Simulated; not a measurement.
# GaC⁻, quintet: the ladder up to UCCSDT(Q)

Geometry: that of the GaC⁻, triplet, kept fixed.

```xyz
2

C     0.0000    0.0000    0.0000
Ga    0.0000    0.0000    1.8870
```

Basis aug-cc-pVDZ. Correlated methods freeze the noble-gas cores and the filled d shells of p-block atoms, which leaves 8 electrons in 44 orbitals. R marks a restricted (for open shells ROHF) determinant, U an unrestricted one. Active spaces: valence = (8e, 8o) chosen from the atoms' valence shells. No spin–orbit coupling is included, and no scalar relativity. This anion state lies near or above the neutral species, so the extra electron is weakly bound or unbound and the energies hang on the diffuse functions.

Full CI isn't at hand for all of this; UCCSDT(Q) serves as the reference, and is uncertain by about the last step of the cluster series. The frozen core follows each run's orbitals, which can shift R against U totals by a few meV for light atoms and by up to 0.1 eV past Ca.

The UHF ⟨S²⟩ is 6.019, the T1 diagnostic (RCCSD) is 0.0637 and the largest doubles amplitude (RCCSD) is 0.057. The T1 diagnostic (UCCSD) is 0.0505.

```json
{"level": "UHF", "E − E(UCCSDT(Q)) (kcal/mol)": "97.78", "share of correlation (%)": "2.49", "wall time": "–"}
{"level": "UMP2", "E − E(UCCSDT(Q)) (kcal/mol)": "25.17", "share of correlation (%)": "74.90", "wall time": "–"}
{"level": "UCCSD", "E − E(UCCSDT(Q)) (kcal/mol)": "5.08", "share of correlation (%)": "94.94", "wall time": "–"}
{"level": "UCCSD(T)", "E − E(UCCSDT(Q)) (kcal/mol)": "1.32", "share of correlation (%)": "98.68", "wall time": "90 s"}
{"level": "UCCSDT", "E − E(UCCSDT(Q)) (kcal/mol)": "0.28", "share of correlation (%)": "99.73", "wall time": "–"}
```

The correlation energy at UCCSDT(Q), counted from the determinant under the R cluster runs, is -4.349 eV. That run took 2.4 min on 1 thread of Intel Xeon, shared host.

Run but not shown, since their state or frozen core can't be matched to the reference's or they repeat it: RHF, RMP2, RCCSD, RCCSD(T), BCCD(T), RCCSDT, RCCSDT(Q), CASSCF (valence space), NEVPT2 (valence space), MRCISD (valence space), MRCISD+Q (valence space).

Times hold each run's SCF and search for its determinant on a shared host, so for small cases they say little of a method's own cost; they ran on 1 thread of Intel Xeon.

Natural occupations of CASSCF (valence space) about the gap: 1.984 1.938 1.014 1.001 1.000 0.985 0.057 0.021; effectively unpaired electrons, Σ n²(2−n)², 4.03.
